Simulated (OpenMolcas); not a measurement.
**A workflow on SiH2F2 (SMILES F[SiH2]F)**

Aim: a single-point energy (HF/ANO-R0), then the excited states (CASSCF(6,6)/ANO-R2), then the vertical excitations (CASSCF(6,6)/ANO-R2), then the vertical excitations (MC-PDFT[ftrevPBE](6,6)/ANO-R2) of SiH2F2. 

The results are computed with OpenMolcas 26.06.

## (1) The system as given

SiH2F2 has 5 atoms, charge 0, and is taken as a singlet. As SMILES, `F[SiH2]F`. The shape is that of a GFN2-xTB optimisation.

Bond lengths: F1–Si2 1.594 Å, Si2–F3 1.594 Å, Si2–H4 1.443 Å, Si2–H5 1.443 Å. Angles: F1–Si2–F3 102.9°, F1–Si2–H4 107.9°, F1–Si2–H5 108.0°, F3–Si2–H4 108.0°, F3–Si2–H5 107.9°, H4–Si2–H5 120.7°.

## (2) The energy at HF/ANO-R0 (sfX2C) (run 1)

step1.input reads:

```
&GATEWAY
  BasisSet
  F.ANO-R0....
  F1 -1.046560 0.523250 0.981220 angstrom
  F3 1.215730 -0.505410 0.773130 angstrom
  End of Basis
  BasisSet
  Si.ANO-R0....
  Si2 -0.010700 -0.001170 -0.111060 angstrom
  End of Basis
  BasisSet
  H.ANO-R0....
  H4 -0.593670 -1.150140 -0.760570 angstrom
  H5 0.435200 1.133470 -0.882720 angstrom
  End of Basis
  Finite
  RX2C

&SEWARD

&SCF
  PrOrbitals=0
```

The run is started by

```
$ export MOLCAS_MEM=1860
$ pymolcas step1.input > step1.log
```

Log:

```text
--- Start Module: gateway ---
[...]
--- Stop Module: gateway /rc=_RC_ALL_IS_WELL_ ---
--- Start Module: seward ---
[...]
      Basis functions           21
--- Stop Module: seward /rc=_RC_ALL_IS_WELL_ ---
[...]
--- Start Module: scf ---
[...]
       Convergence after  10 Iterations
[...]
::    Total SCF energy                               -489.2899493448
[...]
      Total spin, S                                     0.0000000000
[...]
      Total electronic charge=   34.000000
      Total            charge=   -0.000000
[...]
      Dipole Moment (debye):
      Origin of the operator (angstrom)=    0.0405    0.0043    0.4202
                   X=  1.7038E-02               Y=  1.2267E-03               Z=  1.7583E-01           Total=  1.7665E-01
      Quadrupole Moment (debye*angstrom):
[...]
--- Stop Module: scf /rc=_RC_ALL_IS_WELL_ ---
[...]
```

It took 2.2 s on 1 thread of Arm Neoverse V1, shared host; peak memory 0.37 GiB.

## (3) The excited states at CASSCF(6,6)/ANO-R2 (sfX2C, RICD fitting, 3 states averaged) (run 2)

step2.input reads:

```
&gateway
basisset
F.ANO-R0....
F1 -1.046560 0.523250 0.981220 angstrom
F3 1.215730 -0.505410 0.773130 angstrom
End of Basis
basisset
Si.ANO-R0....
Si2 -0.010700 -0.001170 -0.111060 angstrom
End of Basis
basisset
H.ANO-R0....
H4 -0.593670 -1.150140 -0.760570 angstrom
H5 0.435200 1.133470 -0.882720 angstrom
End of Basis
finite
rx2c
&seward
&rasscf
fileorb=$CurrDir/step1.ScfOrb
alter=2
1 10 15
1 19 21
spin=1
nactel=6 0 0
inactive=14
ras2=6
ciroot=3 3 1
orblisting=Nothing
>>> COPY $Project.RunFile RUNFIL1
>>> COPY $Project.RasOrb INPORB
&gateway
basisset
F.ANO-R2....
F1 -1.046560 0.523250 0.981220 angstrom
F3 1.215730 -0.505410 0.773130 angstrom
End of Basis
basisset
Si.ANO-R2....
Si2 -0.010700 -0.001170 -0.111060 angstrom
End of Basis
basisset
H.ANO-R2....
H4 -0.593670 -1.150140 -0.760570 angstrom
H5 0.435200 1.133470 -0.882720 angstrom
End of Basis
ricd
finite
rx2c
&seward
>>> COPY $Project.RunFile RUNFIL2
&expbas
&rasscf
fileorb=$Project.ExpOrb
spin=1
nactel=6 0 0
inactive=14
ras2=6
ciroot=3 3 1
orblisting=NoCore
```

The run is started by

```
$ export MOLCAS_MEM=1860
$ pymolcas step2.input > step2.log
```

Log (excerpt; [...] marks lines left out):

```text
--- Start Module: gateway ---
[...]
      Basis functions           21
[...]
      Number of active orbitals                  6
[...]
      Spin quantum number                      0.0
[...]
      Active orbitals                            6
[...]
      Number of CSFs                           175
[...]
      Number of root(s) required                 3
[...]
      Convergence after 56 iterations
[...]
      Natural orbitals and occupation numbers for root  1
      sym 1:   1.964315   1.990797   1.984658   0.006456   0.036379   0.017394
      Natural orbitals and occupation numbers for root  2
      sym 1:   1.987382   1.978647   1.020913   0.991581   0.013866   0.007610
      Natural orbitals and occupation numbers for root  3
      sym 1:   1.990228   1.963717   1.021190   0.026069   0.988703   0.010093
      ************************************************************************************************************************
      *                                                    Final results                                                     *
[...]
::    RASSCF root number  1 Total energy:   -489.31922841
::    RASSCF root number  2 Total energy:   -489.00980496
::    RASSCF root number  3 Total energy:   -488.98228738
[...]
      Basis functions          133
[...]
      Convergence after 43 iterations
[...]
      Natural orbitals and occupation numbers for root  1
      sym 1:   1.993985   1.997509   1.987683   0.005737   0.002565   0.012520
      Natural orbitals and occupation numbers for root  2
      sym 1:   1.968863   1.001058   1.988410   0.030806   0.999387   0.011476
      Natural orbitals and occupation numbers for root  3
      sym 1:   1.995288   1.012171   1.987462   0.987141   0.003688   0.014250
      ************************************************************************************************************************
      *                                                    Final results                                                     *
[...]
::    RASSCF root number  1 Total energy:   -490.01916232
::    RASSCF root number  2 Total energy:   -489.66986206
::    RASSCF root number  3 Total energy:   -489.62759249
[...]
      Dipole Moment (debye):
      Origin of the operator (angstrom)=    0.0405    0.0043    0.4202
                   X= -2.7315E-01               Y=  7.5321E-02               Z= -2.4908E+00           Total=  2.5069E+00
      Quadrupole Moment (debye*angstrom):
[...]
```

It took 51 s on 1 thread of Arm Neoverse V1, shared host; peak memory 0.37 GiB.

The roots found:

| excited state | energy (eV) |
| --- | --- |
| 1 | 9.505 |
| 2 | 10.655 |

## (4) The vertical excitations at CASSCF(6,6)/ANO-R2 (sfX2C, RICD fitting, 3 states averaged) (run 3)

step3.inp reads:

```
&GATEWAY
BasisSet
F.ANO-R2....
F1 -1.046560 0.523250 0.981220 angstrom
F3 1.215730 -0.505410 0.773130 angstrom
End of Basis
BasisSet
Si.ANO-R2....
Si2 -0.010700 -0.001170 -0.111060 angstrom
End of Basis
BasisSet
H.ANO-R2....
H4 -0.593670 -1.150140 -0.760570 angstrom
H5 0.435200 1.133470 -0.882720 angstrom
End of Basis
RICD
Finite
RX2C
&SEWARD
&RASSCF
FileOrb=$CurrDir/step2.RasOrb
Spin=1
Nactel=6 0 0
Inactive=14
Ras2=6
CIRoot=3 3 1
OrbListing=NoCore
&RASSI
NrOfJobIphs=1 all
```

The run is started by

```
$ export MOLCAS_MEM=1860
$ pymolcas step3.inp > step3.log
```

Log:

```text
--- Start Module: gateway ---
[...]
--- Stop Module: gateway /rc=_RC_ALL_IS_WELL_ ---
[...]
      Basis functions          133
[...]
--- Start Module: rasscf ---
[...]
      Number of active orbitals                  6
[...]
      Spin quantum number                      0.0
[...]
      Active orbitals                            6
[...]
      Number of CSFs                           175
[...]
      Number of root(s) required                 3
[...]
      Convergence after  4 iterations
[...]
      printout of CI-coefficients larger than  0.05 for root  1
      energy=    -490.019162
      conf/sym  111111     Coeff  Weight
             1  222000  -0.99416 0.98835
            16  220002   0.06117 0.00374
[...]
      Natural orbitals and occupation numbers for root  1
      sym 1:   1.993985   1.997509   1.987683   0.005737   0.002565   0.012520
      Natural orbitals and occupation numbers for root  2
      sym 1:   1.968865   1.001059   1.988410   0.030804   0.999387   0.011476
      Natural orbitals and occupation numbers for root  3
      sym 1:   1.995288   1.012175   1.987462   0.987137   0.003688   0.014250
      ************************************************************************************************************************
      *                                                    Final results                                                     *
[...]
::    RASSCF root number  1 Total energy:   -490.01916210
::    RASSCF root number  2 Total energy:   -489.66986144
::    RASSCF root number  3 Total energy:   -489.62759333
[...]
      Total electronic charge=   34.000000
      Total            charge=   -0.000000
[...]
      Dipole Moment (debye):
      Origin of the operator (angstrom)=    0.0405    0.0043    0.4202
                   X= -2.7311E-01               Y=  7.5443E-02               Z= -2.4909E+00           Total=  2.5069E+00
      Quadrupole Moment (debye*angstrom):
[...]
--- Stop Module: rasscf /rc=_RC_ALL_IS_WELL_ ---
[...]
--- Start Module: rassi ---
[...]
::    RASSI State    1     Total energy:    -490.01916209694224
::    RASSI State    2     Total energy:    -489.66986143982172
::    RASSI State    3     Total energy:    -489.62759333056937
[...]
  SPIN-FREE ENERGIES:
  (Shifted by EMIN (a.u.) =       -490.0191620969)
 SF State       Relative EMIN(au)   Rel lowest level(eV)    D:o, cm**(-1)
     1             0.0000000000        0.0000000000              0.0000
     2             0.3493006571        9.5049550969          76662.6330
     3             0.3915687664       10.6551289436          85939.4107
[...]
--- Stop Module: rassi /rc=_RC_ALL_IS_WELL_ ---
[...]
```

Wall time 16 s (1 thread of Arm Neoverse V1, shared host); peak memory 0.14 GiB.

The roots found:

| excited state | energy (eV) | strength |
| --- | --- | --- |
| 1 | 9.505 | 0.0002 |
| 2 | 10.655 | 0.4064 |

## (5) The excited states at MC-PDFT[ftrevPBE](6,6)/ANO-R2 (sfX2C, RICD fitting, hybrid share 0.25, 3 states averaged) (run 4)

step4.input reads:

```
>>> EXPORT MOLCAS_PRINT=2
&GATEWAY
BASISSET
F.ANO-R2....
F1 -1.046560 0.523250 0.981220 angstrom
F3 1.215730 -0.505410 0.773130 angstrom
End of Basis
BASISSET
Si.ANO-R2....
Si2 -0.010700 -0.001170 -0.111060 angstrom
End of Basis
BASISSET
H.ANO-R2....
H4 -0.593670 -1.150140 -0.760570 angstrom
H5 0.435200 1.133470 -0.882720 angstrom
End of Basis
RICD
FINITE
RX2C
&SEWARD
&RASSCF
FILEORB
$CurrDir/step2.RasOrb
SPIN
1
NACTEL
6 0 0
INACTIVE
14
RAS2
6
CIROOT
3 3 1
ORBLISTING
NoCore
CMSI
&MCPDFT
KSDFT
FT:revPBE
MSPDFT
LAMBDA
0.25
```

The run is started by

```
$ export MOLCAS_MEM=1860
$ pymolcas step4.input > step4.log
```

Log:

```text
--- Start Module: gateway ---
[...]
--- Stop Module: gateway /rc=_RC_ALL_IS_WELL_ ---
[...]
      Basis functions          133
[...]
--- Start Module: rasscf ---
[...]
      Number of active orbitals                  6
[...]
      Spin quantum number                      0.0
[...]
      Active orbitals                            6
[...]
      Number of CSFs                           175
[...]
      Number of root(s) required                 3
[...]
      Convergence after  4 iterations
[...]
      printout of CI-coefficients larger than  0.05 for root  1
      energy=    -489.829599
      conf/sym  111111     Coeff  Weight
             1  222000   0.72014 0.51861
             5  2u2d00   0.68165 0.46465
            35  ud2200   0.07265 0.00528
[...]
      Natural orbitals and occupation numbers for root  1
      sym 1:   1.996160   1.849226   1.988080   0.150528   0.003052   0.012954
      Natural orbitals and occupation numbers for root  2
      sym 1:   1.968871   1.008890   1.988390   0.030786   0.991559   0.011504
      Natural orbitals and occupation numbers for root  3
      sym 1:   1.996376   1.819515   1.987225   0.180326   0.003143   0.013414
      ************************************************************************************************************************
      *                                                    Final results                                                     *
[...]
::    RASSCF root number  1 Total energy:   -489.82959897
::    RASSCF root number  2 Total energy:   -489.66986732
::    RASSCF root number  3 Total energy:   -489.81715058
[...]
      Total electronic charge=   34.000000
      Total            charge=   -0.000000
[...]
      Dipole Moment (debye):
      Origin of the operator (angstrom)=    0.0405    0.0043    0.4202
                   X=  1.0079E+00               Y=  2.9240E+00               Z= -2.3694E+00           Total=  3.8961E+00
      Quadrupole Moment (debye*angstrom):
[...]
--- Stop Module: rasscf /rc=_RC_ALL_IS_WELL_ ---
[...]
--- Start Module: mcpdft ---
[...]
 ###    WARNING: Deprecation warning: KSDF should be replaced                ###
 ###    with FUNC keyword                                                    ###
 ###############################################################################
[...]
::    MSPDFT root number  1 Total energy:   -491.04882551
::    MSPDFT root number  2 Total energy:   -490.71429116
::    MSPDFT root number  3 Total energy:   -490.65727320
[...]
--- Stop Module: mcpdft /rc=_RC_ALL_IS_WELL_ ---
[...]
```

Run time: 21 s. Hardware: 1 thread of Arm Neoverse V1, shared host; peak memory 0.14 GiB.

The roots found:

| excited state | energy (eV) |
| --- | --- |
| 1 | 9.103 |
| 2 | 10.655 |

## (6) Outcome

| quantity | value |
| --- | --- |
| run 1, HF/ANO-R0: total energy | -489.28995 Eh |
| run 1, HF/ANO-R0: dipole moment | 0.18 D |
| run 1, HF/ANO-R0: HOMO energy | -12.97 eV |
| run 1, HF/ANO-R0: LUMO energy | 3.16 eV |
| run 1, HF/ANO-R0: HOMO–LUMO gap | 16.13 eV |
| run 2, CASSCF(6,6)/ANO-R2: energy of the lowest of 3 roots | -490.01916 Eh |
| run 2, CASSCF(6,6)/ANO-R2: dipole moment (CASSCF density) | 2.11 D |
| run 2, CASSCF(6,6)/ANO-R2: lowest excitation energy within this active space | 9.50 eV |
| run 4, MC-PDFT[ftrevPBE](6,6)/ANO-R2: energy of the lowest of 3 roots | -491.04883 Eh |
| run 4, MC-PDFT[ftrevPBE](6,6)/ANO-R2: lowest excitation energy within this active space | 9.10 eV |

What this shows: The basis has no diffuse functions, so Rydberg states are missing or pushed up, and the true lowest state may lie lower. The brightest of the 2 transitions from the ground state lies at 10.66 eV (116 nm, f = 0.406); the lowest, at 9.50 eV, has f = 0.000.
